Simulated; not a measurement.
1,1-elimination that frees a divalent centre

Start structure (Si₂H₅Cl, singlet), relaxed at PBE0-D4/def2-TZVP:

Si1  (-0.637, 0.013, 1.023)
Si2  (0.552, 0.128, -0.987)
Cl3  (1.535, -1.663, -1.280)
H4  (-0.348, 0.345, -2.148)
H5  (1.572, 1.206, -0.963)
H6  (-1.623, -1.097, 0.957)
H7  (-1.356, 1.296, 1.250)
H8  (0.305, -0.227, 2.147)
(Å)

The step: Si₂H₅Cl ([SiH3][SiH2][Cl]) → SiH₃Cl ([SiH3][Cl]) + SiH₂ (still joined by a long Si–Cl bond); bonds formed: Si1–Cl3; bonds broken: Si1–Si2; bonds weakened to dative contacts: Si2–Cl3. Computed with an electronic-structure code (basis: def2-TZVPP and def2-QZVPP); correlated methods freeze the cores. Extrapolation: Hartree–Fock as exp(−7.88 √X), correlation as X^−2.97. Energies below are by CCSD(T) at an estimated basis limit (MP2 extrapolated from triple and quadruple zeta, plus CCSD(T) − MP2 in triple zeta).

(1) What are the electronic barrier and the energy of the step, from the start structure to the end structure? (Judge from chemistry; the value comes from the calculation.)

T1 diagnostic: at most 0.013.

Answers

(1) Computed: Barrier 2.255 eV; step energy 2.070 eV (uphill); reverse barrier, their difference, 0.185 eV. Barrier and step energy count from the start structure, the reverse barrier from the end structure.

The saddle point: One imaginary mode of 211i cm⁻¹.
```tsv
pair	start (Å)	saddle (Å)	end (Å)
Si1–Cl3	3.58	2.21	2.10
Si1–Si2	2.34	2.66	3.19
Si2–Cl3	2.06	2.35	2.48
```

Zero-point energy (harmonic, PBE0-D4): ZPE is 1.175 eV at the start and 1.133 eV at the saddle, so the barrier goes from 2.255 to 2.212 eV.

First-order rate constant out of the start structure at 498 K by transition-state theory, with harmonic vibrational free energies alone and no tunnelling: ΔA‡ = 2.260 eV, so k = (kB T/h) exp(−ΔA‡/kB T) ≈ 10^-10 s⁻¹ (an order of magnitude at best: rotation, the number of equivalent paths and anharmonicity are left out).

Losses and insertions of silylenes and their heavier kin drive the gas-phase chemistry of silicon and germanium vapour deposition.

Labels in which every atom is bracketed show which atoms are joined, not bond orders.

For scale, one of the runs: CCSD(T)/def2-TZVPP, 196 basis functions, launched by `dft run in.yaml --threads 2 --pin off --events-out ev --progress --plain --max-ram 4352MiB`. Time: 41 s of wall clock on 2 CPU threads of an Arm Neoverse V1; the host was shared. Peak host memory: 2 GiB.
